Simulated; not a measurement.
bcc Li was calculated with PBE (PAW).

A relaxed, unreconstructed slab of the (221) face has 18 atoms, two equal faces of 35.372 Å² each and an energy of -3682.0611 eV. A bulk cell of 18 atoms with the same orientation and in-plane k mesh has -3684.3591 eV. Energies are extrapolated to zero smearing.

Settings: plane-wave cutoff 500 eV, 12×12×1 k mesh (along the axes of the cell as run), Fermi–Dirac smearing 0.1 eV, scalar-relativistic PAW data made under PBE.

Worked out: γ = (E_slab − N E_bulk per atom)/2A = [-3682.0611 − 18 × (-3684.3591/18)]/(2 × 35.372) = 0.0325 eV/Å². With 16.022 J/m² per eV/Å² this is 0.52 J/m², or 1.15 eV per surface cell and face.
